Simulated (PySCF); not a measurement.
Atoms are numbered as in `[CH2:1]=[CH:2][C@@H:3]1[CH2:4][C@H:5]1[Cl:6]`. Hydrogens are named by the atom that carries them. Ha(C4) is cis to C2 on the ring; Ha(C1) is cis to C3; Hb(C4) is trans to C2 on the ring; Hb(C1) is trans to C3.

Geometry: GFN2-xTB; GIAO absolute shieldings from PySCF 2.14.0 with density-fitted response routines, gas phase, non-relativistic, averaged over equivalent atoms.

At PBE0/6-311+G(2d,p) (212 basis functions, 54 s wall time on 1 thread of an x86-64 server CPU, shared host):
```csv
atoms,σ (ppm)
C2,42.8
C1,76.2
C5,142.8
C3,162.6
C4,162.8
Cl6,795.0
H(C2),24.93
Hb(C1),26.91
Ha(C1),27.21
H(C5),28.82
H(C3),30.27
Hb(C4),30.65
Ha(C4),30.87
```

Predict the values at PBE/Sadlej pVTZ on the same geometry.

## Answers


```csv
atoms,σ at PBE/Sadlej pVTZ,change
C2,52.0,+9.2
C1,79.8,+3.6
C5,142.0,-0.8
C3,163.9,+1.3
C4,166.6,+3.8
Cl6,768.6,-26.4
H(C2),24.61,-0.32
Hb(C1),26.87,-0.04
Ha(C1),27.18,-0.03
H(C5),28.41,-0.41
H(C3),29.61,-0.66
Hb(C4),30.14,-0.51
Ha(C4),30.58,-0.29
```

The largest change is at Cl6 (chlorine bonded to C). Cost: 215 basis functions, 110 s wall time on 1 thread of an x86-64 server CPU, shared host. The order of the carbon signals is the same at both levels.

Carbons that carry Cl, above all several Cl atoms, come out too deshielded, partly because spin–orbit coupling is missing.
